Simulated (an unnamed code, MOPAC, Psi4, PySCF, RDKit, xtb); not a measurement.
Noncovalent pair: NH3 (SMILES N) (first 4 atoms) with C2H4 (SMILES C=C); geometry from B3LYP-D3(BJ)/def2-TZVP, rigid monomers moved along the line of their centres of mass till N1···H10 is 3.49 Å.
(charge 0, multiplicity 1):
```xyz
10

N      0.1230    -0.0871    -0.1661
H      0.3289     0.7078    -0.7604
H      0.7236    -0.8490    -0.4598
H     -0.8335    -0.3655    -0.3544
C     -0.4736    -0.2699     5.1405
C      0.3206     0.4635     4.3731
H     -1.1645    -0.9892     4.7159
H     -0.4693    -0.1853     6.2211
H      1.0088     1.1807     4.8070
H      0.3137     0.3753     3.2918
```

| level | interaction energy (kJ/mol) | minus MP2/CBS(aug-cc-pVDZ, aug-cc-pVTZ) + ΔCCSD(T)/aug-cc-pVDZ | cost |
|---|---|---|---|
| MMFF94 | -1.9 | 1.1 | - |
| GFN-FF | -0.1 | 2.9 | - |
| AM1 | -0.7 | 2.3 | - |
| PM6 | -1.4 | 1.6 | - |
| GFN1-xTB | -1.3 | 1.7 | - |
| HF/STO-3G (no counterpoise) | -1.2 | 1.8 | - |
| HF/aug-cc-pVTZ | -2.0 | 0.9 | - |
| PBE-D4/def2-TZVPPD | -3.5 | -0.5 | ×1 |
| B3LYP/6-311+G** (no counterpoise) | -2.3 | 0.7 | - |
| B3LYP/def2-TZVPPD | -1.7 | 1.2 | ×1 |
| PBE0/def2-TZVPPD | -2.6 | 0.4 | ×2 |
| PBE0-D3(BJ)/def2-TZVPPD | -3.3 | -0.4 | ×2 |
| PBE0-D4/def2-TZVPPD | -3.3 | -0.3 | ×2 |
| M06-2X/6-31G* (no counterpoise) | -4.7 | -1.7 | - |
| wB97X-V/def2-TZVPPD | -3.0 | -0.1 | ×3 |
| MP2/6-31G* | -2.6 | 0.4 | - |
| CCSD/aug-cc-pVDZ | -2.7 | 0.3 | - |
| CCSD(T)/aug-cc-pVDZ | -2.9 | 0.1 | ×7 |
| MP2/CBS(aug-cc-pVDZ, aug-cc-pVTZ) + ΔCCSD(T)/aug-cc-pVDZ | -3.0 | 0.0 | ×8 |
| SAPT0/jun-cc-pV(D+d)Z | -2.9 | 0.1 | - |

 The comparison column counts from a level with limits of its own.

The rows run from -4.7 (M06-2X/6-31G* (no counterpoise)) to -0.1 kJ/mol (GFN-FF). The dispersion term adds -0.7 in PBE0-D3(BJ), -0.7 in PBE0-D4. The 3 functionals in def2-TZVPPD without D3 or D4 span 1.3, from wB97X-V to B3LYP.

Interaction energies are E(AB) − E(A) − E(B) at the monomers' geometry in the complex; basis-set methods are counterpoise corrected. Rows marked so take none.

Cores are frozen in the correlated methods. CBS(a, b) extrapolates the correlation energy as X⁻³ and adds the Hartree–Fock energy of set b. Rows in 6-311+G**, 6-31G*, STO-3G carry no dispersion term and start afresh at each structure (6-31G* with six Cartesian d functions). MP2/6-31G* freezes PySCF's default core. The state that AM1, PM6 reach isn't checked.

Run with the unnamed code (Gaussian basis) for Hartree–Fock, density functionals and correlated methods; MOPAC for AM1, PM6 (differences of heats of formation); Psi4 for SAPT; PySCF for 6-311+G** rows, 6-31G* rows, STO-3G rows, the dispersion terms; RDKit for the force fields; xtb for the GFN methods.

Costs are rough ratios of core time to PBE/def2-TZVPPD (about 5 s over the structures, on one shared machine); a dash marks a level with no comparable run of its own.

The unnamed code is an electronic-structure program.
